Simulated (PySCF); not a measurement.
**One shape, several levels: doublet NOF+**

Aim: a comparison of 6 runs (UB3LYP/6-31G*, UB2PLYP/def2-TZVPP, UBLYP/def2-TZVPP, UM06-2X/def2-TZVPP, UPBE0/def2-TZVPP, UCCSD(T)/def2-TZVPP) of doublet NOF+. 

The results are computed with PySCF 2.14.0.

5 further runs of the same task are left out: 5 set aside as unsound or not needed. Runs told in other sessions of the task aren't counted.

### 1 The system as given

NOF+: 3 atoms, total charge +1, spin state doublet. SMILES of the parent species: `O=NF`. The shape is that of a GFN2-xTB optimisation. That shape belongs to the parent species and isn't relaxed for this state.

Bond lengths: O1–N2 1.139 Å, N2–F3 1.492 Å. Angles: O1–N2–F3 111.3°.

### 2 A single-point energy at UB3LYP/6-31G(d) (spherical functions) (run 1)

Input file input.py:

```python
from pyscf import gto, dft

mol = gto.M(
    atom='O 0.881240 0.243070 0.511850; N 0.147270 -0.481640 0.029090; F -1.028520 0.238580 -0.540950',
    spin=1,
    max_memory=1860,
    basis='6-31g*',
    verbose=3,
    charge=1,
)

mf = dft.UKS(mol)
mf.xc = 'b3lyp'
mf.conv_tol = 1e-10
mf.grids.level = 5
mf.kernel()
if not mf.converged:
    mf = mf.newton().run(mf.mo_coeff, mf.mo_occ)

e_tot = mf.e_tot
print('E(%s) = %.9f' % ('B3LYP', e_tot))
```

Run with:

```sh
OMP_NUM_THREADS=1 python input.py
```

The program printed:

```text
WARN: HOMO -0.327854706751673 >= LUMO -0.327854706751672

converged SCF energy = -229.226847435013  <S^2> = 0.76570409  2S+1 = 2.0156429
E(B3LYP) = -229.226847435
```

Wall time 7.5 s (1 thread of Arm Neoverse V2, shared host); peak memory 0.26 GiB.

### 3 A single-point energy at UB2PLYP/def2-TZVPP (run 2)

Input file input.py:

```python
from pyscf import gto, dft, mp

molecule = gto.M(
    atom='''
O        0.881240       0.243070       0.511850
N        0.147270      -0.481640       0.029090
F       -1.028520       0.238580      -0.540950
''',
    charge=1,
    spin=1,
    verbose=4,
    max_memory=1860,
    basis='def2-tzvpp',
)

calc0 = dft.UKS(molecule, xc='0.53*HF + 0.47*B88, 0.73*LYP')
calc0.conv_tol = 1e-10
calc0.grids.level = 5
calc0.kernel()
if not calc0.converged:
    calc0 = calc0.newton().run(calc0.mo_coeff, calc0.mo_occ)

pt = mp.MP2(calc0, frozen=3).run()
etot = calc0.e_tot + 0.27 * pt.e_corr
print('PT2 part  %.8f' % (0.27 * pt.e_corr))
print('Final energy', etot)
```

Run with:

```sh
OMP_NUM_THREADS=1 python input.py
```

The program printed:

```text
PySCF version 2.14.0

[INPUT] num. atoms = 3
[INPUT] num. electrons = 23
[INPUT] charge = 1
[INPUT] spin (= nelec alpha-beta = 2S) = 1
[INPUT] symmetry False subgroup None
[INPUT] Mole.unit = angstrom
[INPUT] Symbol           X                Y                Z      unit          X                Y                Z       unit  Magmom
[INPUT]  1 O      0.881240000000   0.243070000000   0.511850000000 AA    1.665302250012   0.459335729098   0.967256316859 Bohr   0.0
[INPUT]  2 N      0.147270000000  -0.481640000000   0.029090000000 AA    0.278299966365  -0.910167690636   0.054972132964 Bohr   0.0
[INPUT]  3 F     -1.028520000000   0.238580000000  -0.540950000000 AA   -1.943621113638   0.450850858799  -1.022247347083 Bohr   0.0

[... 43 lines left out ...]
WARN: HOMO -0.335599257551813 >= LUMO -0.335599257551817
[... 86 lines left out ...]
converged SCF energy = -228.982465320943  <S^2> = 0.81284982  2S+1 = 2.0618922
[... 1 line left out ...]
******** <class 'pyscf.mp.ump2.UMP2'> ********
nocc = (np.int64(9), np.int64(8)), nmo = (90, 90)
frozen orbitals 3
E(UMP2) = -229.793092555569  E_corr = -0.81062723462514
E(SCS-UMP2) = -229.765539142358  E_corr = -0.783073821414218
E_corr(same-spin) = -0.218860223233789
E_corr(oppo-spin) = -0.591767011391352
PT2 part  -0.21886935
Final energy -229.20133467429227
```

It took 26 s on 1 thread of Arm Neoverse V2, shared host; peak memory 0.46 GiB.

Runs 3 to 5 aren't shown in full; the table further down has their settings and results.

### 4 The energy at UCCSD(T)/def2-TZVPP (run 6)

Input file input.xyz:

```xyz
3
FNO
O      0.881240     0.243070     0.511850
N      0.147270    -0.481640     0.029090
F     -1.028520     0.238580    -0.540950
```

Input file run.py:

```python
from pyscf import gto, cc

mol = gto.M(
    atom='input.xyz',
    spin=1,
    charge=1,
    verbose=3,
    basis='def2-tzvpp',
    max_memory=1860,
)

mf = mol.UHF()
mf.conv_tol = 1e-10
mf.kernel()
if not mf.converged:
    mf = mf.newton().run(mf.mo_coeff, mf.mo_occ)

mycc = cc.CCSD(mf, frozen=3)
mycc.kernel()
e_t = mycc.ccsd_t()
etot = mycc.e_tot + e_t
print('E(%s) = %.9f' % ('CCSD(T)', etot))
```

Run with:

```sh
OMP_NUM_THREADS=1 python run.py
```

The program printed:

```text
converged SCF energy = -228.29071478373  <S^2> = 1.0629354  2S+1 = 2.2916679
E(UCCSD) = -228.9348930018172  E_corr = -0.644178218086682
UCCSD(T) correction = -0.0303356187706402
E(CCSD(T)) = -228.965228621
```

It took 3 min on 1 thread of Arm Neoverse V2, shared host; peak memory 2.9 GiB.

### 5 The series

| run | level | frozen core orbitals | integration grid | energy (Eh) | HOMO energy (eV) | LUMO energy (eV) | ⟨S²⟩ | wall time |
| --- | --- | --- | --- | --- | --- | --- | --- | --- |
| 1 | UB3LYP/6-31G* (spherical functions) | – | 5 | -229.226847 | -20.74 | -16.57 | 0.766 | 7.5 s |
| 2 | UB2PLYP/def2-TZVPP | 3 | 5 | -229.201335 | -23.24 | -14.01 | 0.813 | 26 s |
| 3 | UBLYP/def2-TZVPP | – | 5 | -229.343587 | -18.99 | -17.58 | 0.755 | 16 s |
| 4 | UM06-2X/def2-TZVPP | – | 5 | -229.237628 | -22.75 | -15.02 | 0.774 | 52 s |
| 5 | UPBE0/def2-TZVPP | – | 5 | -229.103451 | -21.20 | -16.19 | 0.771 | 20 s |
| 6 | UCCSD(T)/def2-TZVPP | 3 | – | -228.965229 | -26.39 | -9.58 | 1.063 | 3 min |

### 6 What came out

| quantity | value |
| --- | --- |
| run 6: total energy | -228.96523 Eh |
| run 6: HOMO energy (Hartree–Fock orbitals) (highest over α and β) | -26.39 eV |
| run 6: LUMO energy (Hartree–Fock orbitals) (lowest over α and β) | -9.58 eV |
| run 6: correlation energy (3 core orbitals frozen) | -674.5 mEh |
| run 6: (T) correction | -30.34 mEh |
| run 6: ⟨S²⟩ of the reference determinant | 1.063 |
| run 6: T1 diagnostic | 0.056 |

Totals of different functionals can't be ranked against each other. Spin contamination of the reference: run 6 ⟨S²⟩ = 1.06. All runs together took 5 min, the longest 3 min.
